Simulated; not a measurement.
Input for the program: R-RI-MP2/aug-cc-pVTZ on CHN (SMILES C#N) with ghost functions, monomers drawn apart or pushed together. Files ending in .json are basis or fitting sets from the Basis Set Exchange.

Input:
```yaml
crystal:
  periodic: [false, false, false]
  atoms:
    - {symbol: C, position_ang: [-0.16636268, 0.26734540, 3.44230301]}
    - {symbol: N, position_ang: [0.14738977, 0.53851435, 4.51186989]}
    - {symbol: H, position_ang: [-0.45598685, 0.01194550, 2.43495171]}
basis:
  gaussian:
    orbitals: aug-cc-pVTZ
    fitting: {mean_field: def2-universal-JKFIT, correlation: aug-cc-pVTZ-RIFIT.json}
    ghost_atoms:
      - {symbol: C, position_ang: [0.07010140, 0.08514312, -0.29363521]}
      - {symbol: O, position_ang: [-0.82491142, -0.33684418, 0.73504302]}
      - {symbol: H, position_ang: [0.71436758, -0.73207132, -0.62933341]}
      - {symbol: H, position_ang: [0.69364046, 0.86771405, 0.13481247]}
      - {symbol: H, position_ang: [-0.47011255, 0.49826948, -1.14963247]}
      - {symbol: H, position_ang: [-1.39137244, -1.03840352, 0.39949525]}
magnetization: {spin_polarized: false}
correlation: {method: mp2, electrons: outside_noble_gas}
scf: {lower_state_search: off}
```

Give the final energy of this run.

-93.2595 hartree.
